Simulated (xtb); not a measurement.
**BHClO (SMILES O[B]Cl) at GFN1-xTB**

What is the vertical ionisation energy of BHClO at GFN1-xTB? 

Program for the calculation: xtb 6.7.1.

7 further runs of the same task are left out: 7 set aside as unsound or not needed.

### 1 The system as given

The species is BHClO (4 atoms), meant as a doublet with charge 0. SMILES: `O[B]Cl`. Geometry: relaxed at PBE0-D4/def2-TZVP.

Bond lengths: O1–B2 1.334 Å, B2–Cl3 1.740 Å, O1–H4 0.961 Å. Angles: O1–B2–Cl3 122.2°, B2–O1–H4 113.5°.

### 2 Energy and gradient at GFN1-xTB

File .CHRG:

```
0
```

File .UHF:

```
1
```

File in.coord:

```
$coord angs
     0.5456000     0.1911000    -0.5893000  O
    -0.4299000     0.0656000     0.3126000  B
    -0.5572000    -1.3232000     1.3529000  Cl
     0.4970000     1.0062000    -1.0965000  H
$end
```

The run is started by

```console
xtb in.coord --gfn1 --grad -P 1 | tee run.log
```

The log of the run:

```text
* xtb version 6.7.1
[...]
[WARNING] Please study the warnings concerning your input carefully
-1- prog_main_parseArguments: The use of '--gfn1' is discouraged, please use '--gfn 1' next time
########################################################################
[...]
          :  # basis functions                  20          :
[...]
          :  # electrons                        17          :
[...]
          :  Hamiltonian                  GFN1-xTB          :
[...]
          :  net charge                          0          :
          :  unpaired electrons                  1          :
[...]
   *** convergence criteria satisfied after 9 iterations ***
[...]
         ::                     SUMMARY                     ::
         :::::::::::::::::::::::::::::::::::::::::::::::::::::
         :: total energy             -10.887582927083 Eh    ::
         :: gradient norm              0.029191743304 Eh/a0 ::
         :: HOMO-LUMO gap              2.867944134395 eV    ::
         ::.................................................::
         :: SCC energy               -10.943813128010 Eh    ::
         :: -> electrostatic           0.036052325138 Eh    ::
         :: repulsion energy           0.057025680625 Eh    ::
         :: dispersion energy         -0.000795479699 Eh    ::
         :: halogen bond corr.         0.000000000000 Eh    ::
         :: add. restraining           0.000000000000 Eh    ::
         :: total charge              -0.000000000000 e     ::
         :::::::::::::::::::::::::::::::::::::::::::::::::::::
[...]
         9        1.0000           -0.3163503              -8.6083 (HOMO)
        10                         -0.2109553              -5.7404 (LUMO)
[...]
     #   Z sym  total        # sym  WBO       # sym  WBO       # sym  WBO
 ---------------------------------------------------------------------------
     1   8      2.184 --     2      1.285     4      0.851
     2   5      2.547 --     1      1.285     3      1.196
     3  17      1.261 --     2      1.196
     4   1      0.934 --     1      0.851
 ---------------------------------------------------------------------------
[...]
          | TOTAL ENERGY              -10.887582927083 Eh   |
          | GRADIENT NORM               0.029191743304 Eh/α |
          | HOMO-LUMO GAP               2.867944134395 eV   |
           -------------------------------------------------
[...]
```

Standard error:

```text
normal termination of xtb
```

It took 0.025 s on 1 thread of Arm Neoverse N1, shared host.

### 3 The singlet cation at the same level

File input.xyz:

```xyz
4
start
O      0.545600     0.191100    -0.589300
B     -0.429900     0.065600     0.312600
Cl    -0.557200    -1.323200     1.352900
H      0.497000     1.006200    -1.096500
```

The run is started by

```console
xtb input.xyz --gfn1 --grad -c 1 --json > xtb.out 2> xtb.err
```

The log of the run:

```text
* xtb version 6.7.1
[...]
[WARNING] Please study the warnings concerning your input carefully
-1- prog_main_parseArguments: The use of '--gfn1' is discouraged, please use '--gfn 1' next time
########################################################################
[...]
          :  # basis functions                  20          :
[...]
          :  # electrons                        16          :
[...]
          :  Hamiltonian                  GFN1-xTB          :
[...]
          :  net charge                          1          :
          :  unpaired electrons                  0          :
[...]
   *** convergence criteria satisfied after 10 iterations ***
[...]
         ::                     SUMMARY                     ::
         :::::::::::::::::::::::::::::::::::::::::::::::::::::
         :: total energy             -10.428116792105 Eh    ::
         :: gradient norm              0.145513890079 Eh/a0 ::
         :: HOMO-LUMO gap              3.057294776523 eV    ::
         ::.................................................::
         :: SCC energy               -10.484346993032 Eh    ::
         :: -> electrostatic           0.159687924140 Eh    ::
         :: repulsion energy           0.057025680625 Eh    ::
         :: dispersion energy         -0.000795479699 Eh    ::
         :: halogen bond corr.         0.000000000000 Eh    ::
         :: add. restraining           0.000000000000 Eh    ::
         :: total charge               1.000000000000 e     ::
         :::::::::::::::::::::::::::::::::::::::::::::::::::::
[...]
         8        2.0000           -0.7173601             -19.5204 (HOMO)
         9                         -0.6050066             -16.4631 (LUMO)
[...]
     #   Z sym  total        # sym  WBO       # sym  WBO       # sym  WBO
 ---------------------------------------------------------------------------
     1   8      2.334 --     2      1.465     4      0.768     3      0.101
     2   5      3.095 --     3      1.615     1      1.465
     3  17      1.730 --     2      1.615     1      0.101
     4   1      0.796 --     1      0.768
 ---------------------------------------------------------------------------
[...]
          | TOTAL ENERGY              -10.428116792105 Eh   |
          | GRADIENT NORM               0.145513890079 Eh/α |
          | HOMO-LUMO GAP               3.057294776523 eV   |
           -------------------------------------------------
[...]
```

Standard error:

```text
normal termination of xtb
```

Wall time 0.027 s (1 thread of Arm Neoverse N1, shared host).

### 4 Results

At GFN1-xTB:

```
                                          quantity         value
                       doublet BHClO: total energy  -10.88758 Eh
                      doublet BHClO: dipole moment        3.33 D
        doublet BHClO: HOMO energy (partly filled)      -8.61 eV
                        doublet BHClO: LUMO energy      -5.74 eV
                  doublet BHClO: dispersion energy  -2.09 kJ/mol
           doublet BHClO: largest force on an atom    1.100 eV/Å
                      singlet cation: total energy  -10.42812 Eh
                       singlet cation: HOMO energy     -19.52 eV
                       singlet cation: LUMO energy     -16.46 eV
                     singlet cation: HOMO–LUMO gap       3.06 eV
                 singlet cation: dispersion energy  -2.09 kJ/mol
          singlet cation: largest force on an atom    5.398 eV/Å
vertical ionisation energy (to the singlet cation)     12.503 eV
```

**Reading.** Removing an electron at fixed nuclei costs 12.50 eV (288 kcal/mol). The largest force (doublet BHClO) is 1.10 eV/Å: the shape isn't a stationary point for this species at this level. Only the singlet of the ionised species was computed; a triplet could lie lower. No empirical shift is applied, and without it xTB methods put this difference several eV too high. Mulliken charges (doublet BHClO) run from -0.51 on O1 to +0.35 on B2.
